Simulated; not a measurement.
Cost and result for the atomization energy of C3H3F3, SMILES `F[C@H]1[C@@H](F)[C@H]1F` (9 atoms, 9 bonds).

Cartesian coordinates in Å:
```
F -0.351 1.372 -1.260
C -0.649 0.300 -0.500
C 0.017 0.215 0.845
F 0.855 1.219 1.174
C 0.453 -0.696 -0.268
F 1.644 -0.431 -0.841
H -1.672 -0.039 -0.623
H -0.524 -0.184 1.697
H 0.228 -1.756 -0.224
```

Charge 0, multiplicity 1. All single points use the PBE0-D4/def2-TZVP geometry. Program: an electronic-structure code. All runs use 4 threads of an Intel Xeon Platinum 8488C on a shared host. Times are those of one run each, without the atoms' runs, and a repeat can differ threefold. Electronic energies, without spin–orbit coupling; frozen cores. CCSD(T)/CBS adds CCSD(T) − MP2 in def2-TZVPP to the MP2 limit, and its time is that of the two runs behind it. T1 = 0.011. B3LYP takes the VWN-RPA correlation (the form of Gaussian; ORCA's B3LYP/G).

CCSD(T)/CBS is a level of theory with its own doubt, some kJ/mol a heavy atom from the limit and from the frozen cores, so smaller differences don't rank the functionals.

```
                             level  functions  wall time  atomization (kcal/mol)  difference from CCSD(T)/CBS  per bond
   PBE-D4/def2-TZVPP (with forces)        228      1.8 s                   901.3                         42.6       4.7
                PBE0-D4/def2-TZVPP        228      1.9 s                   872.4                         13.7       1.5
r2SCAN-D4/def2-TZVPP (with forces)        228      2.7 s                   867.5                          8.8       1.0
 B3LYP-D4/def2-TZVPP (with forces)        228      3.3 s                   858.0                         -0.7      -0.1
                 B2PLYP/def2-TZVPP        228      3.9 s                   851.2                         -7.5      -0.8
                ωB97X-V/def2-TZVPP        228      4.3 s                   866.2                          7.5       0.8
  ωB97M-V/def2-TZVPP (with forces)        228      6.5 s                   865.6                          6.9       0.8
                    MP2/def2-QZVPP        432       13 s                   880.1                         21.4       2.4
                CCSD(T)/def2-TZVPP        228       90 s                   835.4                        -23.3      -2.6
                 CCSD(T)/CBS(def2)          –      100 s                   858.7                          0.0       0.0
```

From PBE to PBE0 (25 % exact exchange), in def2-TZVPP and without D4, the atomization energy moves by −28.3 kcal/mol: exact exchange takes away binding that semilocal exchange gives to molecules. In def2-TZVPP, CCSD(T) changes the Hartree–Fock value by +239.1 kcal/mol (the triples alone add +16.9 kcal/mol) and MP2 changes it by +270.0 kcal/mol; breaking electron pairs costs correlation energy, which Hartree–Fock lacks. The D4 term adds +5.4 kcal/mol with B3LYP and +2.8 kcal/mol with PBE0; it sums over pairs of atoms, weighted by their polarisabilities, and B3LYP, whose exchange is more repulsive, gets the larger term.
